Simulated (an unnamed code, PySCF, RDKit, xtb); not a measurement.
# CH4LiSi+: a search for the lowest isomer, part 2 of 2

Task: start from the formula CH4LiSi+ (charge +1), draw up candidate structures, narrow them down in stages, and characterise the one that lies lowest at 298.15 K.

xtb, the unnamed code and PySCF; isolated molecules.

### Step 12. Density, orbitals and dipole (PBE0/def2-TZVPD)

File input.yaml:

```yaml
crystal:
  periodic: [false, false, false]
  atoms:
    - symbol: C
      position_ang: [-0.693012, -0.283836, -0.195996]
    - symbol: Li
      position_ang: [-2.256321, 0.038778, 1.207520]
    - symbol: Si
      position_ang: [0.291193, 1.119134, -0.364300]
    - symbol: H
      position_ang: [-1.404746, -0.535674, -0.983395]
    - symbol: H
      position_ang: [-0.315450, -1.137659, 0.368290]
    - symbol: H
      position_ang: [1.425066, 1.370229, 0.542353]
    - symbol: H
      position_ang: [-0.065230, 2.193866, -1.306982]
basis:
  gaussian: {orbitals: def2-TZVPD}
total_charge: 1
hamiltonian: {xc: {name: PBE0}}
output: {forces: true, orbitals: {seedname: orbitals}}
```

On the command line:

```
$ dft run input.yaml --threads 2 --pin off --max-ram 4350MiB --events-out events.jsonl --progress --plain --runs-dir runs
```

What it wrote, shortened:

```text
Warning: RAYON_NUM_THREADS=2 ignored (pool sized by the plan → 2); use --threads N
Functional definition: PBE0
  name "PBE0"
[...]
839 factors; their error is unknown
[...]
mean field -9172.91410015 eV, -337.0983755562 hartree, gradient 9.4e-6 eV, S^2 0.000000; 0 other end points of the search recorded, 0 dependent functions left out
[...]
reference -9172.91413610 eV, -337.0983768772 hartree; 13, 13 occupied and 120, 120 virtual orbitals, 839 factors
Total energy: -9172.91413610 eV, -337.0983768772 hartree
Atom 0 at    -0.693012    -0.283836    -0.195996 Å, force    -0.007705    -0.001401     0.005591 eV/Å
Atom 1 at    -2.256321     0.038778     1.207520 Å, force     0.050033     0.005405    -0.037912 eV/Å
Atom 2 at     0.291193     1.119134    -0.364300 Å, force    -0.074841    -0.045665     0.039988 eV/Å
Atom 3 at    -1.404746    -0.535674    -0.983395 Å, force    -0.000768     0.013459    -0.000006 eV/Å
Atom 4 at    -0.315450    -1.137659     0.368290 Å, force     0.004982     0.010259     0.007167 eV/Å
Atom 5 at     1.425066     1.370229     0.542353 Å, force     0.021128     0.005121     0.001234 eV/Å
Atom 6 at    -0.065230     2.193866    -1.306982 Å, force     0.007172     0.012823    -0.016062 eV/Å
Dipole moment:    -1.179894    -0.149081     0.884449 e Å
```

Run time: 1.6 s. Hardware: 2 threads of Arm Neoverse V2, shared host.

### Step 13. Frequencies after a tight-binding relaxation (GFN2-xTB)

File start.xyz:

```xyz
7
c763a
C     -0.693012    -0.283836    -0.195996
Li    -2.256321     0.038778     1.207520
Si     0.291193     1.119134    -0.364300
H     -1.404746    -0.535674    -0.983395
H     -0.315450    -1.137659     0.368290
H      1.425066     1.370229     0.542353
H     -0.065230     2.193866    -1.306982
```

On the command line:

```
$ xtb start.xyz --gfn 2 --ohess tight --chrg 1
```

What it wrote, shortened:

```text
* xtb version 6.7.1
[...]
          :  # basis functions                  22          :
[...]
          :  # electrons                        12          :
[...]
          :  Hamiltonian                  GFN2-xTB          :
[...]
          :  net charge                          1          :
          :  unpaired electrons                  0          :
[...]
   *** convergence criteria satisfied after 14 iterations ***
[...]
   *** GEOMETRY OPTIMIZATION CONVERGED AFTER 9 ITERATIONS ***
[...]
   *** convergence criteria satisfied after 3 iterations ***
[...]
         ::                     SUMMARY                     ::
         :::::::::::::::::::::::::::::::::::::::::::::::::::::
         :: total energy              -5.745921930179 Eh    ::
         :: gradient norm              0.000358885415 Eh/a0 ::
         :: HOMO-LUMO gap              3.003154601826 eV    ::
         ::.................................................::
         :: SCC energy                -5.825436730273 Eh    ::
         :: -> isotropic ES            0.120005935089 Eh    ::
         :: -> anisotropic ES         -0.010086195951 Eh    ::
         :: -> anisotropic XC         -0.008334541921 Eh    ::
         :: -> dispersion             -0.002465084099 Eh    ::
         :: repulsion energy           0.079514800093 Eh    ::
         :: add. restraining           0.000000000000 Eh    ::
         :: total charge               1.000000000000 e     ::
         :::::::::::::::::::::::::::::::::::::::::::::::::::::
[...]
         6        2.0000           -0.5261751             -14.3180 (HOMO)
         7                         -0.4158113             -11.3148 (LUMO)
[...]
     #   Z          covCN         q      C6AA      α(0)
     1   6          3.487    -0.350    30.401     8.220
     2   3          0.805     0.632    37.171    19.238
     3  14          2.741     0.499   174.764    29.032
     4   1          0.941     0.101     1.771     2.081
     5   1          0.941     0.101     1.771     2.081
     6   1          0.920     0.008     2.921     2.673
     7   1          0.920     0.008     2.921     2.673
[...]
          | TOTAL ENERGY               -5.745921930178 Eh   |
          | TOTAL ENTHALPY             -5.700000426219 Eh   |
          | TOTAL FREE ENERGY          -5.733471577355 Eh   |
          | GRADIENT NORM               0.000358875868 Eh/α |
[...]
```

### Step 14. Electronic excitations (TD-CAM-B3LYP/def2-SVPD)

An in-house driver calls PySCF's response routines at TD-CAM-B3LYP/def2-SVPD; it has no typed input.

What it wrote:

```text
coarse grid: 6264 points
cycle   1  E = -337.0266383686  dE =  1.988e-01  |g| = 3.595e-01  |ddm| = 2.610e+00
cycle   2  E = -337.0169852244  dE =  9.653e-03  |g| = 4.060e-01  |ddm| = 7.992e-01
cycle   3  E = -337.0660559848  dE = -4.907e-02  |g| = 3.415e-02  |ddm| = 4.546e-01
cycle   4  E = -337.0664590085  dE = -4.030e-04  |g| = 6.742e-03  |ddm| = 6.860e-02
cycle   5  E = -337.0664760882  dE = -1.708e-05  |g| = 1.480e-03  |ddm| = 1.441e-02
cycle   6  E = -337.0664771260  dE = -1.038e-06  |g| = 3.072e-04  |ddm| = 3.324e-03
final grid: 55472 points
cycle   7  E = -337.1082523193  dE = -2.773e-05  |g| = 3.310e-03  |ddm| = 2.571e-02
cycle   8  E = -337.1082520916  dE =  2.277e-07  |g| = 3.435e-03  |ddm| = 8.514e-03
cycle   9  E = -337.1082555141  dE = -3.423e-06  |g| = 4.332e-04  |ddm| = 3.815e-03
cycle  10  E = -337.1082555881  dE = -7.396e-08  |g| = 9.764e-05  |ddm| = 8.721e-04
cycle  11  E = -337.1082555934  dE = -5.366e-09  |g| = 2.087e-05  |ddm| = 3.012e-04
cycle  12  E = -337.1082555938  dE = -3.607e-10  |g| = 5.947e-06  |ddm| = 6.326e-05
converged SCF energy = -337.1082555938

Static polarisability (au): isotropic 42.837, principal 36.686 37.739 54.086

Singlet excitations
state   eV       nm        f      main configurations
  1   5.4852    226.0   0.22085   H->L 0.95
  2   5.9562    208.2   0.10032   H->L+1 0.97
  3   6.7331    184.1   0.00004   H-1->L 0.97
  4   6.7727    183.1   0.00630   H-2->L 0.95
  5   7.0897    174.9   0.06213   H->L+2 0.96
  6   7.3131    169.5   0.06846   H->L+3 0.93
  7   7.6480    162.1   0.00137   H->L+4 0.64, H->L+5 0.28
  8   7.8144    158.7   0.04287   H->L+5 0.66, H->L+4 0.26

Triplet excitations (Tamm-Dancoff, eV): 3.3751 5.6014 6.1848
```

The roots found:

```csv
excited state,energy (eV),strength
1,5.485,0.2208
2,5.956,0.1003
3,6.733,0.0000
4,6.773,0.0063
5,7.090,0.0621
6,7.313,0.0685
7,7.648,0.0014
8,7.814,0.0429
```

### Step 15. NMR shieldings (GIAO PBE0/pcSseg-1)

An in-house driver calls PySCF's response routines at GIAO PBE0/pcSseg-1; it has no typed input.

What it wrote:

```text
coarse grid: 6264 points
cycle   1  E = -336.9890857358  dE =  2.206e-01  |g| = 4.398e-01  |ddm| = 2.193e+00
cycle   2  E = -336.8679854175  dE =  1.211e-01  |g| = 7.320e-01  |ddm| = 9.160e-01
cycle   3  E = -337.0423415891  dE = -1.744e-01  |g| = 5.407e-02  |ddm| = 6.914e-01
cycle   4  E = -337.0434961442  dE = -1.155e-03  |g| = 1.030e-02  |ddm| = 7.920e-02
cycle   5  E = -337.0435316857  dE = -3.554e-05  |g| = 2.455e-03  |ddm| = 1.368e-02
cycle   6  E = -337.0435334644  dE = -1.779e-06  |g| = 4.993e-04  |ddm| = 3.044e-03
final grid: 55472 points
cycle   7  E = -337.0522225960  dE = -2.717e-05  |g| = 6.479e-03  |ddm| = 1.352e-02
cycle   8  E = -337.0522011560  dE =  2.144e-05  |g| = 1.060e-02  |ddm| = 1.290e-02
cycle   9  E = -337.0522342529  dE = -3.310e-05  |g| = 5.020e-04  |ddm| = 8.442e-03
cycle  10  E = -337.0522343165  dE = -6.361e-08  |g| = 6.661e-05  |ddm| = 5.855e-04
cycle  11  E = -337.0522343177  dE = -1.197e-09  |g| = 2.234e-05  |ddm| = 1.050e-04
cycle  12  E = -337.0522343179  dE = -1.493e-10  |g| = 2.972e-06  |ddm| = 2.876e-05
converged SCF energy = -337.0522343179

GIAO shielding tensors (ppm)
atom      isotropic    diamagn.    paramagn.     s11        s22        s33       span
  0 C      104.891     260.640    -155.750    -27.655    142.594    199.732    227.387
  1 Li      91.731      96.382      -4.651     85.797     86.468    102.927     17.130
  2 Si     173.202     880.578    -707.377    -82.275    242.640    359.239    441.514
  3 H       26.711      29.878      -3.167     22.775     26.265     31.093      8.318
  4 H       26.711      31.107      -4.396     22.775     26.265     31.093      8.318
  5 H       24.862      27.581      -2.718     22.361     22.905     29.321      6.960
  6 H       24.862      27.158      -2.296     22.361     22.905     29.321      6.960
```

Isotropic shieldings, averaged over atoms that the bond graph makes equivalent (absolute, not shifts):

```csv
atoms,shielding (ppm)
C1,104.9
Li2,91.7
Si3,173.2
"H4, H5",26.71
"H6, H7",24.86
```

### Step 16. One electron fewer at the same geometry (PBE0/def2-TZVPD)

Changes to input.yaml since step 12:

```diff
@@ -19,4 +19,4 @@
   gaussian: {orbitals: def2-TZVPD}
-total_charge: 1
-hamiltonian: {xc: {name: PBE0}}
-output: {forces: true, orbitals: {seedname: orbitals}}
+total_charge: 2
+magnetization: {spin_polarized: true, initial_magnetization: 1}
+hamiltonian: {xc: pbe0}
```

On the command line:

```
$ dft run input.yaml --threads 2 --pin off --max-ram 4350MiB --events-out events.jsonl --progress --plain --runs-dir runs
```

What it wrote:

```text
Warning: RAYON_NUM_THREADS=2 ignored (pool sized by the plan → 2); use --threads N
Functional definition: PBE0
  name "PBE0"
  parameter a = 0.25
  parameter kappa = 0.804
  parameter beta = 0.06672455060314922
  exchange = (1 - a)*pbe_x(kappa = kappa, mu = beta*pi^2/3) + a*exact_x
  correlation = pbe_c(beta = beta)
839 factors; their error is unknown
mean field evaluation 1: about -9128.7699 eV, gradient 7.5e1 eV
mean field evaluation 2: about -9024.9040 eV, gradient 1.0e2 eV
mean field evaluation 4: about -9157.1552 eV, gradient 1.3e1 eV
mean field evaluation 8: about -9158.4558 eV, gradient 1.2e-1 eV
mean field evaluation 16: about -9158.4502 eV, gradient 4.6e-4 eV
mean field -9158.45015308 eV, -336.5668353051 hartree, gradient 5.6e-5 eV, S^2 0.753664; 0 other end points of the search recorded, 0 dependent functions left out
reference -9158.45017998 eV, -336.5668362936 hartree; 13, 12 occupied and 120, 121 virtual orbitals, 839 factors
Total energy: -9158.45017998 eV, -336.5668362936 hartree
```

Wall time 2.4 s (2 threads of Arm Neoverse V2, shared host).

Difference from the parent: 14.46 eV.

### Step 17. One electron more at the same geometry (PBE0/def2-TZVPD)

Changes to input.yaml since step 16:

```diff
@@ -1 +1,4 @@
+basis:
+  gaussian:
+    orbitals: def2-TZVPD
 crystal:
@@ -17,6 +20,8 @@
       position_ang: [-0.065230, 2.193866, -1.306982]
-basis:
-  gaussian: {orbitals: def2-TZVPD}
-total_charge: 2
-magnetization: {spin_polarized: true, initial_magnetization: 1}
-hamiltonian: {xc: pbe0}
+magnetization:
+  spin_polarized: true
+  initial_magnetization: 1
+hamiltonian:
+  xc: pbe0
+scf:
+  lower_state_search: "off"
```

On the command line:

```
$ dft run input.yaml --threads 2 --pin off --max-ram 4350MiB --events-out events.jsonl --progress --plain --runs-dir runs
```

What it wrote, shortened:

```text
Warning: RAYON_NUM_THREADS=2 ignored (pool sized by the plan → 2); use --threads N
Functional definition: PBE0
  name "PBE0"
[...]
839 factors; their error is unknown
[...]
mean field -9177.55606939 eV, -337.2689647792 hartree, gradient 1.4e-6 eV, S^2 0.761481; 0 other end points of the search recorded, 0 dependent functions left out
reference -9177.55611817 eV, -337.2689665717 hartree; 14, 13 occupied and 119, 120 virtual orbitals, 839 factors
Total energy: -9177.55611817 eV, -337.2689665717 hartree
Checks for a lower state left out: stability, starts, cluster_reference, orbital_swaps, neighbouring_geometries, increment
```

Run time: 1.9 s. Hardware: 2 threads of Arm Neoverse V2, shared host.

Parent less the species with the added electron: 4.64 eV.

### Step 18. The triplet at the same geometry (PBE0/def2-TZVPD)

Changes to input.yaml since step 17:

```diff
@@ -1,4 +1 @@
-basis:
-  gaussian:
-    orbitals: def2-TZVPD
 crystal:
@@ -20,8 +17,10 @@
       position_ang: [-0.065230, 2.193866, -1.306982]
+basis:
+  gaussian:
+    orbitals: def2-TZVPD
+total_charge: 1
 magnetization:
   spin_polarized: true
-  initial_magnetization: 1
+  initial_magnetization: 2
 hamiltonian:
-  xc: pbe0
-scf:
-  lower_state_search: "off"
+  xc: {name: PBE0}
```

On the command line:

```
$ dft run input.yaml --threads 2 --pin off --max-ram 4350MiB --events-out events.jsonl --progress --plain --runs-dir runs
```

What it wrote:

```text
Warning: RAYON_NUM_THREADS=2 ignored (pool sized by the plan → 2); use --threads N
Functional definition: PBE0
  name "PBE0"
  parameter a = 0.25
  parameter kappa = 0.804
  parameter beta = 0.06672455060314922
  exchange = (1 - a)*pbe_x(kappa = kappa, mu = beta*pi^2/3) + a*exact_x
  correlation = pbe_c(beta = beta)
839 factors; their error is unknown
mean field evaluation 1: about -9148.3901 eV, gradient 6.1e1 eV
mean field evaluation 2: about -9105.8110 eV, gradient 8.4e1 eV
mean field evaluation 4: about -9167.6912 eV, gradient 1.6e1 eV
mean field evaluation 8: about -9169.6285 eV, gradient 1.5e-1 eV
mean field evaluation 16: about -9169.6252 eV, gradient 9.0e-4 eV
mean field -9169.62520356 eV, -336.9775108357 hartree, gradient 5.5e-5 eV, S^2 2.010933; 0 other end points of the search recorded, 0 dependent functions left out
reference -9169.62524250 eV, -336.9775122666 hartree; 14, 12 occupied and 119, 121 virtual orbitals, 839 factors
Total energy: -9169.62524250 eV, -336.9775122666 hartree
```

Run time: 2.4 s. Hardware: 2 threads of Arm Neoverse V2, shared host.

It lies 3.29 eV above the singlet.

### Step 19. Stability of the closed-shell solution (PBE0/def2-SVP)

File input.py:

```python
# [Li][CH2][SiH2+]
from pyscf import gto, dft

mol = gto.M(
    atom=[
    ('C', (-0.693012, -0.283836, -0.195996)),
    ('Li', (-2.256321, 0.038778, 1.207520)),
    ('Si', (0.291193, 1.119134, -0.364300)),
    ('H', (-1.404746, -0.535674, -0.983395)),
    ('H', (-0.315450, -1.137659, 0.368290)),
    ('H', (1.425066, 1.370229, 0.542353)),
    ('H', (-0.065230, 2.193866, -1.306982)),
],
    charge=1,
    verbose=3,
    basis='def2-svp',
    max_memory=3100,
)

myscf = dft.RKS(mol, xc='pbe0')
myscf = myscf.density_fit(auxbasis='def2-universal-jkfit')
myscf.grids.level = 3
myscf.max_cycle = 100
myscf.kernel()
if not myscf.converged:
    myscf = myscf.newton().run(myscf.mo_coeff, myscf.mo_occ)

e_tot = myscf.e_tot
print('E = %.10f Eh' % e_tot)
mo_i, mo_e, stable_i, stable_e = myscf.stability(internal=True, external=True, return_status=True)
print('stable: internal', stable_i, 'external', stable_e)
```

On the command line:

```
$ OMP_NUM_THREADS=2 python input.py
```

What it wrote:

```text
converged SCF energy = -336.947525374359
E = -336.9475253744 Eh
<class 'pyscf.df.df_jk.DFRKS'> wavefunction is stable in the internal stability analysis
<class 'pyscf.df.df_jk.DFRKS'> wavefunction is stable in the real -> complex stability analysis
<class 'pyscf.df.df_jk.DFRKS'> wavefunction is stable in the RHF/RKS -> UHF/UKS stability analysis
stable: internal True external True
```

### Step 20. Summary of results

This closing draws on all 2 parts.

```
                                                      quantity                                                                   value
                                        lowest structure found                                           [Li][CH2][SiH2+], singlet, Cs
                                                 next finalist                          [Li][SiH+]C, singlet, 1.7 kcal/mol higher in G
                     share at equilibrium, among the finalists                                                                  94.6 %
                                                        funnel  11 starts, 5 minima at GFN2-xTB, 8 screening runs, 3 relaxed, 3 ranked
harmonic wavenumbers, lowest and highest (r2SCAN-D4/def2-TZVP)                                                       151 and 3172 cm⁻¹
                           rotational constants, same geometry                                             0.9558, 0.2303, 0.2079 cm⁻¹
                                 HOMO energy (PBE0/def2-TZVPD)                                                               -12.28 eV
                                 LUMO energy (PBE0/def2-TZVPD)                                                                -6.43 eV
                               HOMO–LUMO gap (PBE0/def2-TZVPD)                                                                 5.85 eV
                    lowest excitation (TD-CAM-B3LYP/def2-SVPD)                                                     5.49 eV (f = 0.221)
           lowest triplet excitation, same level, Tamm-Dancoff                                                                 3.38 eV
                                    vertical ionisation energy                                                                14.46 eV
                vertical recombination energy (electron added)                                                                 4.64 eV
                                 vertical triplet less singlet                                                                +3.29 eV
```

**Reading.** The lowest structure found is `[Li][CH2][SiH2+]`. Its margin of 1.7 kcal/mol is inside the likely error of CCSD(T)/def2-TZVPP with harmonic terms (about 2 kcal/mol), so the order of the first two is not settled. r2SCAN-D4/def2-TZVP and MP2/def2-TZVPP already put its bonding pattern lowest among the structures in one piece; HF/def2-TZVPP favours the singlet [Li][SiH+]C. Lowest found is not proven lowest: the search is finite, and each finalist counts with one conformer. Patterns outside the rules of the enumeration were met only by chance. Bonds to the alkali or alkaline-earth atom are largely ionic, and its place along soft bends is ill-defined.
